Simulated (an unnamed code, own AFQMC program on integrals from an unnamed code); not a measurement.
## C3H10AlNO, singlet: AFQMC among the cluster methods

| atom | x (Å) | y (Å) | z (Å) |
| --- | --- | --- | --- |
| C | 0.3236 | -1.4701 | -0.8952 |
| N | 0.0876 | -0.6659 | 0.2762 |
| C | 0.1178 | -1.4320 | 1.4941 |
| Al | -0.2071 | 1.0988 | 0.1950 |
| C | -0.2411 | 2.0595 | -1.4970 |
| O | -0.4624 | 1.9834 | 1.6333 |
| H | -0.4342 | -2.2718 | -1.0137 |
| H | 1.3133 | -1.9709 | -0.8678 |
| H | 0.2949 | -0.8566 | -1.8099 |
| H | 1.0962 | -1.9299 | 1.6542 |
| H | -0.6515 | -2.2312 | 1.5074 |
| H | -0.0667 | -0.7892 | 2.3696 |
| H | -0.5710 | 3.0989 | -1.3445 |
| H | -0.9214 | 1.5944 | -2.2289 |
| H | 0.7573 | 2.0944 | -1.9639 |
| H | -0.4582 | 1.6654 | 2.5357 |

Basis def2-SVP. Noble-gas cores (and the filled d shells of Ga–Kr and In–Xe) are frozen. AFQMC by an in-house program on the Cholesky factors that the unnamed code writes for its CCSD(T) run. ph-AFQMC/CISD is guided by a CISD state made of CCSD amplitudes; releasing the constraint for a short imaginary time cuts its bias at the price of noise, slowly where states lie close. ± is one standard error of the sampling.

Determinant: RHF, the one that the program's search chose, which needn't be the lowest solution. The geometry is a PBE0/def2-SVP stationary point of this or a neighbouring charge and spin state.

No full CI on the walks' own integrals is used here. The released AFQMC energy serves as the reference, which it does only where one determinant dominates, the energy is flat over the last release times and near the phaseless one (40 meV or 2 meV an electron, half that with transition metals). On small molecules, where full CI could be run and the noise was under 10 meV, such values lay within 10 meV of it in 19 cases of 20, a flattering rate, since the rule was set on those same cases; what remains of the bias isn't in the error bar.

Cautions: the released value is read at 0.63 1/Eh with a noise of 18 meV, more than in the cases checked, later times being too noisy (meV from the phaseless value at times in 1/Eh: -20 ± 19 at 0.21, -26 ± 16 at 0.42, -5 ± 18 at 0.63, 19 ± 23 at 0.90).

The T1 diagnostic is 0.0116. The weight of the determinant in the CISD state is 0.748 and the size of the correlated space is 36 electrons in 128 orbitals.

```json
{"level": "MP2", "correlation energy (eV)": "-23.2697"}
{"level": "CCSD", "correlation energy (eV)": "-24.9989"}
{"level": "CCSD(T)", "correlation energy (eV)": "-25.6661"}
```

(1) Estimate where AFQMC with the constraint released lies against CCSD(T) on the same integrals.

(1) 84.8 ± 18.4 meV below CCSD(T).

Reference: AFQMC with the constraint released, correlation energy -25.751 ± 0.018 eV.

| level | E − E(reference) (meV) | share of correlation (%) |
| --- | --- | --- |
| CCSD(T) | 84.8 ± 18.4 | 99.67 |
| ph-AFQMC/HF | -37.2 ± 52.2 | 100.14 |
| ph-AFQMC/CISD | 5.0 ± 21.6 | 99.98 |

Released energies are given only where the last usable release times agree within the noise; a slower fall can still hide under it.

Wall-clock times with 16 atoms in the input: CCSD(T)/def2-SVP in the unnamed code, 5.5 s on one NVIDIA H100 GPU, with one thread of AMD EPYC 7R13 (Zen 3). Each time covers all that its run computed. The hosts and some GPUs were shared, and the unnamed code was a development build.
